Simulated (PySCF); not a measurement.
CH2, SMILES [CH2], singlet (an excited state: the ground state is a triplet), PBE0/def2-SVP optimised geometry.

```
3

C     -0.46    -0.55     0.00
H      0.66    -0.55     0.00
H     -0.66     0.55     0.00
```

Density from PySCF with PBE0/def2-TZVP at that geometry.

Minimum of the electron density along straight lines between bonded atoms, close to the bond critical point (lines longer than 1.1 times the sum of covalent radii, or with two minima, are not listed):

| bond | length / Å | ρ at the minimum / e bohr⁻³ | ∇²ρ there / e bohr⁻⁵ | position (fraction from the first atom) |
|---|---|---|---|---|
| C1–H2 | 1.122 | 0.270 | -0.93 | 0.66 |
| C1–H3 | 1.122 | 0.270 | -0.93 | 0.66 |
